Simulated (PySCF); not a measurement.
Induced dipoles and field energies

1,1-dimethylallene, C5H8.
Geometry (GFN2-xTB, Å), atoms numbered from 1 in this order:
```
atom  x, y, z in Å
C1     2.324    0.427    0.399
C2     1.069    0.193    0.181
C3    -0.192   -0.037   -0.035
C4    -1.066    0.936   -0.778
C5    -0.870   -1.292    0.442
H6     2.663    0.942    1.285
H7     3.092    0.117   -0.294
H8    -0.501    1.813   -1.085
H9    -1.893    1.254   -0.143
H10   -1.485    0.460   -1.664
H11   -1.691   -1.039    1.113
H12   -0.172   -1.937    0.969
H13   -1.284   -1.837   -0.406
```

Level: PBE0/def2-SVPD (PySCF); nuclei fixed, core orbitals frozen in the response. Permanent dipole (-0.582, -0.103, -0.098) D (1 au = 2.5417 D). Static polarisability (au):

```
x   90.45  7.46  7.84
y    7.46 54.68 -2.11
z    7.84 -2.11 50.05
```

Only the terms in μ and α are kept: μ(F) = μ + αF and ΔE = −μ·F − ½ F·αF.

Task: What do fields of 0.257 V/Å (0.005 au) along the six axis directions do?

Result: 
| field along | induced x (D) | induced y (D) | induced z (D) | total size (D) | −μ·F (kJ/mol) | −½F·αF (kJ/mol) |
| --- | --- | --- | --- | --- | --- | --- |
| +x | 1.150 | 0.095 | 0.100 | 0.568 | +3.006 | -2.968 |
| −x | -1.150 | -0.095 | -0.100 | 1.754 | -3.006 | -2.968 |
| +y | 0.095 | 0.695 | -0.027 | 0.777 | +0.532 | -1.795 |
| −y | -0.095 | -0.695 | 0.027 | 1.049 | -0.532 | -1.795 |
| +z | 0.100 | -0.027 | 0.636 | 0.734 | +0.506 | -1.643 |
| −z | -0.100 | 0.027 | -0.636 | 1.005 | -0.506 | -1.643 |

Task: For the field (0.0035, 0.0000, 0.0005) au, what is the induced dipole, and what angle does it make with the field?

Result: αF = (0.815, 0.064, 0.133) D, at 4.6° to the field. The polarisability along this direction, F·αF/F², is 91.84 au, against a mean of 65.06 au.

Task: At what field along the permanent dipole would the induced dipole along it equal the permanent one, in this linear picture?

Result: The polarisability along the dipole is 93.18 au, so F = 0.2357 au / 93.18 au = 0.0025 au = 0.13 V/Å; higher-order terms are ignored.

Task: What field makes μF equal to kT at 200 K?

Result: kT = 0.6334 × 10⁻³ Eh, so F = 0.00269 au = 13.8 MV/cm.

Task: Induction energy −ᾱe²/2R⁴ of a unit charge at 12 Å, the molecule taken as a point?

Result: R = 22.68 bohr, so the energy is −65.1/(2 × 22.68⁴) Eh = -0.323 kJ/mol. The charge–dipole term at its most favourable orientation, −μe/R², is -1.2 kJ/mol.

Isolated species at its GFN2-xTB geometry, gas phase.

Time and hardware: the TDDFT PBE0/def2-SVPD run behind this (13 atoms in its input) needed 21 s of wall time on one thread (processor not recorded).
